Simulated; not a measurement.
Pulling on the O1–F2 bond in FHO (SMILES OF) (multiplicity 1 held, fragments rigid). Energies count from the point at 1.429 Å.
Geometry at that point (charge 0, multiplicity 1):
```xyz
3

O     -0.5921     0.3893     0.0000
F      0.6581    -0.3037     0.0000
H     -1.1856    -0.3812     0.0000
```

Signs of static correlation in cc-pVTZ, from runs.

```csv
R (Å),T1 of restricted CCSD,⟨S²⟩ of UHF,largest double amplitude of restricted CCSD
1.144,0.007,0.000,0.029
1.286,0.009,0.000,0.061
1.429,0.012,0.000,0.088
1.572,0.016,0.522,0.098
1.715,0.023,0.763,[?]
1.930,0.036,0.913,0.328
2.144,0.050,0.970,[?]
2.502,0.073,1.001,0.599
2.859,0.088,1.009,0.730
3.288,0.095,1.009,0.825
3.859,0.096,1.010,0.878
4.574,0.093,1.010,0.896
```

Problem. Fill in the missing entries.

Solution. 
- 1.715, largest double amplitude of restricted CCSD: 0.221
- 2.144, largest double amplitude of restricted CCSD: 0.431

Doubts at one or more of the structures used: a restricted determinant that unrestricted orbitals would lower (R-CCSD(T)/cc-pVTZ); other coupled-cluster roots lie near (R-CCSD(T)/cc-pVTZ); T1 above 0.05 (R-CCSD(T)/cc-pVTZ, U-CCSD(T)/cc-pVTZ); a spin-contaminated determinant (U-CCSD(T)/cc-pVTZ); the program's own flag: other amplitudes (U-CCSD(T)/cc-pVTZ).
